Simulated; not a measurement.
# The cluster P5+: inputs that go wrong

Aim: try 1 input for the cluster P5+ as typed, read how each ends, and find what has to change.

Computed with an electronic-structure code, Gaussian basis. Level: the settings change from run to run.

2 further runs of the same task are left out: 2 set aside as unsound or not needed.

## (1) The molecule

The geometry comes from an earlier relaxation with B3LYP-D4/def2-SVP; it is a stationary point.

5 atoms, charge 1, spin multiplicity 1.

Atoms are counted from 1 here; the program's logs count them from 0.

Bond lengths: P1–P2 2.354 Å, P1–P3 2.354 Å, P1–P4 2.354 Å, P1–P5 2.354 Å, P2–P3 2.216 Å, P2–P4 2.216 Å, P3–P5 2.216 Å, P4–P5 2.216 Å. Angles: P2–P1–P3 56.2°, P2–P1–P4 56.2°, P2–P1–P5 83.5°, P3–P1–P4 83.5°, P3–P1–P5 56.2°, P4–P1–P5 56.2°, P1–P2–P3 61.9°, P1–P2–P4 61.9°, P3–P2–P4 90.0°, P1–P3–P2 61.9°, P1–P3–P5 61.9°, P2–P3–P5 90.0°, P1–P4–P2 61.9°, P1–P4–P5 61.9°, P2–P4–P5 90.0°, P1–P5–P3 61.9°, P1–P5–P4 61.9°, P3–P5–P4 90.0°.

## (2) Try 1

Input file in.yaml:

```yaml
crystal:
  periodic: [false, false, false]
  atoms:
    - {symbol: P, position_ang: [-0.084946, 1.258747, -0.477803]}
    - {symbol: P, position_ang: [1.103315, -0.620825, -0.880147]}
    - {symbol: P, position_ang: [1.062174, 0.131075, 1.109733]}
    - {symbol: h, position_ang: [-1.019708, -0.760763, -0.870723]}
    - {symbol: P, position_ang: [-1.060835, -0.008235, 1.118940]}
basis:
  gaussian: {orbitals: def2-mTZVP}
total_charge: 1
hamiltonian: {xc: {name: LC-wPBE}}
output: {forces: true}
```

Started as:

```bash
$ dft run in.yaml --threads 4 --pin off --events-out ev --progress --plain --max-ram 8704MiB
```

What it wrote:

```text
Error: YAML parse error: error: line 7 column 16: `h` is not an element symbol (H … Og, case-exact)
 --> <input>:7:16
  |
5 |     - {symbol: P, position_ang: [1.103315, -0.620825, -0.880147]}
6 |     - {symbol: P, position_ang: [1.062174, 0.131075, 1.109733]}
7 |     - {symbol: h, position_ang: [-1.019708, -0.760763, -0.870723]}
  |                ^ `h` is not an element symbol (H … Og, case-exact)
8 |     - {symbol: P, position_ang: [-1.060835, -0.008235, 1.118940]}
9 | basis:
  |
```

Wall time 0.05 s (4 threads of Arm Neoverse V2, shared host).

**Diagnosis.** Refused before any calculation. An element symbol is wrong. Its coordinates are also moved off the relaxed structure. Fix: correct the symbol.

## (3) How the tries ended

```csv
try,level,ended,cause,time
1,LC-wPBE/def2-mTZVP,refused,an element symbol is wrong,0.05 s
```

1 refused. A refusal costs next to no computing time.
